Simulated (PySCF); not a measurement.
**Substituent chemical shifts**

Parent skeleton `[CH:1]#[C:2][c:3]1[cH:4][cH:5][cH:6][cH:7][cH:8]1`; one hydrogen on atom 5 is replaced by X. Hydrogens on one atom are averaged.

PySCF 2.14.0 with density-fitted response routines calculation with σ from GIAO-PBE0/pcSseg-1 and coordinates at the GFN2-xTB level; in vacuum, rapidly exchanging positions averaged, single conformer, no relativistic terms.

δ = σ(ref) − σ, references computed at the same level: ¹³C (σ = 186.93 ppm) and ¹H (σ = 31.72 ppm) vs TMS.

Parent (X = H): C1 87.4, C2 89.2, C3 126.9, C4 139.6, C5 133.8, C6 134.0, C7 133.8, C8 139.6, H(C1) 2.81 ppm. Effects are Δδ = δ(X) − δ(H), positive for deshielding.

Q: Give Δδ (ppm) for X = OCH3, vinyl, OC2H5.

A: 
```csv
X,SMILES,C1,C2,C3,C4,C5,C6,C7,C8,H(C1)
OCH3,C#Cc1cccc(OC)c1,-0.8,+0.4,+0.7,-21.9,+32.7,-9.3,+1.1,-8.2,-0.05
vinyl,C#Cc1cccc(C=C)c1,-0.4,+0.1,+0.1,-5.6,+8.3,+1.7,+0.5,-0.9,-0.02
OC2H5,C#Cc1cccc(OCC)c1,-0.9,+0.4,+0.6,-21.5,+32.0,-9.4,+1.1,-8.1,-0.06
```

Q: Which position responds most, and to which substituents?

A: C5: from +8.3 ppm with vinyl to +32.7 ppm with OCH3.

Time and hardware: 4 timed runs behind this (PBE0/pcSseg-1 NMR shielding; inputs of 14 to 21 atoms) took 16 s to 2.5 min of wall time each, on one thread of Arm Neoverse N1 or Intel Xeon at 2.5 GHz (where recorded). Some hosts were shared with other jobs.
